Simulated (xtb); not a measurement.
xtb input:

```bash
xtb mol.xyz --gfn 2 --sp --chrg 0 --uhf 1
```
mol.xyz:
```
13

C      0.76790855     1.82364016    -0.04391624
C      0.62963155     0.35318691     0.11098407
C     -0.69356052    -0.31211522    -0.02058613
C     -0.62001186    -1.83764647    -0.04651647
H      1.81220535     2.13398295    -0.09839861
H     -1.61297326    -2.28227293    -0.13047803
H      0.31242600     2.36960137     0.79757930
H      0.25812005     2.18196566    -0.94536723
H     -0.15856476    -2.22048302     0.86655326
H     -0.02182378    -2.18418515    -0.89153036
H      1.45672822    -0.21521369     0.52070677
H     -1.19731332     0.05244074    -0.92589008
H     -1.35261093     0.00177164     0.80703374
```

Problem. Predict the final energy.

Solution. -13.07136 Eh (GFN2-xTB).
